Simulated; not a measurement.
Input file:

```yaml
crystal:
  periodic: [false, false, false]
  atoms:
    - {symbol: Ti, position_ang: [0.000000, 0.000000, -0.050233]}
    - {symbol: O, position_ang: [0.000000, 0.000000, -1.751733]}
    - {symbol: H, position_ang: [0.000000, 0.000000, 1.801967]}
basis:
  gaussian: {orbitals: def2-SVP}
magnetization: {spin_polarized: true, initial_magnetization: 5}
hamiltonian: {xc: {name: PBE0}}
correlation: {method: bccd, electrons: outside_noble_gas}
multiplicity: 3
```

```sh
$ dft run in.yaml --threads 1 --pin off --events-out ev --progress --plain --max-ram 2393MiB
```

Problem. How does this run end?

Solution. Refused. The input was made wrong on purpose (unknown input key), so the run isn't a sound calculation of what was asked.
```
Error: YAML parse error: error: line 12 column 1: unknown field `multiplicity`, expected one of crystal, accuracy, basis, kpoints, hamiltonian, magnetization, projection, total_charge, correlation, batch, efield, external_charges, scf, relax, neb, saddle, md, ramp, phonons, dielectric, real_time, elastic, magnetic_configurations, gw, evaluate, workflow, output, checkpoint, execution
  --> <input>:12:1
   |
10 | hamiltonian: {xc: {name: PBE0}}
11 | correlation: {method: bccd, electrons: outside_noble_gas}
12 | multiplicity: 3
   | ^ unknown field `multiplicity`, expected one of crystal, accuracy, basis, kpoints, hamiltonian, magnetization, projection, total_charge, correlation, batch, efield, external_charges, scf, relax, neb, saddle, md, ramp, phonons, dielectric, real_time, elastic, magnetic_configurations, gw, evaluate, workflow, output, checkpoint, execution
```

The BCCD/def2-SVP run behind this (3 atoms in its input) lasted 0.03 s of wall time on one thread of Arm Neoverse V1. The host was shared with other jobs. The program was a development build.
